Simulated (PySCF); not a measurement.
Gas-phase reaction: SiH2F2 + CHF → CH3SiF3

Method: PySCF energies plus ideal-gas RRHO corrections (1 bar). † marks an energy on the PBE0/def2-TZVP geometry and frequencies; other levels use their own. MP2 freezes the core. 6-31G* has spherical d functions here. All species are closed-shell singlets. CHF: computed as isolated molecules; such fragments, hydroxides, amides, oligomers or adducts are transient or little studied in the gas. MP2 isn't extrapolated to the basis-set limit.

| level | ΔH°(298 K), kJ |
|---|---|
| BLYP/def2-TZVP† | ? |
| HF/6-31G* | -599 |
| MP2/def2-SVP† | ? |
| PBE/def2-SVP | ? |
| PBE/def2-TZVP† | ? |
| PBE0/def2-QZVP† | -659 |
| PBE0/def2-SVP† | -644 |
| ωB97X-V/def2-TZVP† | -641 |

Q: Some entries are withheld; supply them.

A: 
- BLYP/def2-TZVP†, ΔH°(298 K), kJ: -602
- MP2/def2-SVP†, ΔH°(298 K), kJ: -648
- PBE/def2-SVP, ΔH°(298 K), kJ: -629
- PBE/def2-TZVP†, ΔH°(298 K), kJ: -639
